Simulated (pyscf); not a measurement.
Four-centre exchange: silylamine (H₂N–SiH₃) + silane (SiH₄) -> H₃Si–NH–SiH₃ + hydrogen (H₂)

Gas phase, singlet surface, charge 0. Bonds broken: N1–H3, Si8–H9. Bonds formed: N1–Si8, H3–H9. Optimised with ωB97X-D3(BJ)/def2-SVP in PySCF.

Transition state (Å):

```xyz
12

N     -0.7518    -0.3577    -0.1863
Si     0.8165    -0.3298     0.6717
H     -0.8676     0.3793    -1.1156
H     -1.1469    -1.2900    -0.3359
H      0.6158    -0.5926     2.1208
H      1.3682     1.0317     0.4545
H      1.7025    -1.3683     0.0808
Si    -2.0890     0.9067     0.3313
H     -1.4590     1.3673    -1.3748
H     -2.3547     0.2079     1.6600
H     -3.4272     0.8254    -0.3155
H     -1.5678     2.2249     0.7859
```

One imaginary mode, 1396i cm⁻¹; descent along it reached the two sides named.

```json
[
 {"bond": "N1–H3", "change": "breaks", "reactant side (Å)": "1.016", "saddle": "1.192", "product side": "2.7"},
 {"bond": "Si8–H9", "change": "breaks", "reactant side (Å)": "1.489", "saddle": "1.876", "product side": "3.9"},
 {"bond": "N1–Si8", "change": "forms", "reactant side (Å)": "3.1", "saddle": "1.912", "product side": "1.743"},
 {"bond": "H3–H9", "change": "forms", "reactant side (Å)": "2.9", "saddle": "1.180", "product side": "0.761"}
]
```

Electronic energies relative to the separated reactants (kcal/mol):

```json
[
 {"level": "ωB97X-D3(BJ)/def2-TZVP", "barrier": "41.7", "reaction energy": "-9.4", "reverse barrier": "51.1"},
 {"level": "PBE/def2-TZVP", "barrier": "38.6", "reaction energy": "-5.6", "reverse barrier": "44.3"},
 {"level": "r²SCAN/def2-TZVP", "barrier": "40.0", "reaction energy": "-7.9", "reverse barrier": "47.8"},
 {"level": "B3LYP-D3(BJ)/def2-TZVP", "barrier": "42.5", "reaction energy": "-8.0", "reverse barrier": "50.4"},
 {"level": "PBE0-D3(BJ)/def2-TZVP", "barrier": "39.3", "reaction energy": "-7.0", "reverse barrier": "46.3"},
 {"level": "M06-2X/def2-TZVP", "barrier": "42.8", "reaction energy": "-10.4", "reverse barrier": "53.2"},
 {"level": "ωB97M-D3(BJ)/def2-TZVP", "barrier": "42.9", "reaction energy": "-7.5", "reverse barrier": "50.5"},
 {"level": "HF/def2-TZVP", "barrier": "62.7", "reaction energy": "-4.5", "reverse barrier": "67.3"}
]
```

With ωB97M-D3(BJ)/def2-TZVP energies and thermal terms (ideal gas, 1 atm, RRHO with modes under 100 cm⁻¹ raised to 100, one conformer, R ln 2 for chiral ones without a mode under 150 cm⁻¹), in kcal/mol:

```csv
T (K),ΔH‡,ΔG‡,ΔH,ΔG
298,41.2,51.5,-9.9,-8.4
600,41.4,61.9,-8.7,-7.4
900,42.0,72.1,-7.8,-7.0
1200,42.9,81.9,-7.1,-6.8
```

At the saddle there is also a short H–Si contact that neither side keeps. The same reactants have a lower saddle that makes no new species: it swaps the silyl group on nitrogen and gives H₂N–SiH₃ + SiH₄ back (barrier +28.2 kcal/mol at ωB97M-D3(BJ)/def2-TZVP, against +42.9 kcal/mol here). One saddle was located; it need not be the lowest between these sides.
